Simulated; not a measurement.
Program: an electronic-structure code.

Input:

```yaml
crystal:
  periodic: [false, false, false]
  atoms:
    - { symbol: H, position_ang: [-0.549188, -0.324498, -0.156837] }
    - { symbol: C, position_ang: [0.377684, -0.240939, 0.445415] }
    - { symbol: O, position_ang: [1.294487, 0.677849, -0.072254] }
    - { symbol: H, position_ang: [-2.944387, -0.403994, -2.076055] }
    - { symbol: H, position_ang: [0.858014, -1.230503, 0.440781] }
    - { symbol: H, position_ang: [0.081908, -0.023955, 1.490818] }
    - { symbol: H, position_ang: [0.881481, 1.54604, -0.071669] }
magnetization:
  spin_polarized: true
  initial_magnetization: 1
basis:
  gaussian: { orbitals: def2-SVP }
hamiltonian:
  xc: pbe0
neb:
  order_check: false
  images: 7
  f_tol: 0.05
  max_iterations: 8
  final_atoms:
    - { symbol: H, position_ang: [-1.51601693, -0.07796629, -1.42245023] }
    - { symbol: C, position_ang: [0.95851031, -0.2607826, 0.88385423] }
    - { symbol: O, position_ang: [0.62264684, 0.37247253, -0.26538902] }
    - { symbol: H, position_ang: [-2.21610992, -0.13191522, -1.72006999] }
    - { symbol: H, position_ang: [1.13347549, -1.33103351, 0.76277418] }
    - { symbol: H, position_ang: [0.59287845, 0.1335748, 1.83806212] }
    - { symbol: H, position_ang: [0.42461477, 1.29565029, -0.07658228] }
  initial_path: idpp
  relax_end_points: true
```

Run as:

```bash
$ dft run input.yaml --threads 1 --pin off --max-ram 2048MiB --backend cpu --events-out ev --progress --plain --runs-dir out
```

Question: What does the program answer?

Answer: The program refused the input.

```
Error: invalid value for `basis.gaussian`: such a run doesn't read neb.relax_end_points; remove what it names
```

Run time: the PBE0/def2-SVP path search behind this (7 atoms in its input) lasted 0.02 s of wall time on one thread of Arm Neoverse V2. The host was shared, and the program was a development build.
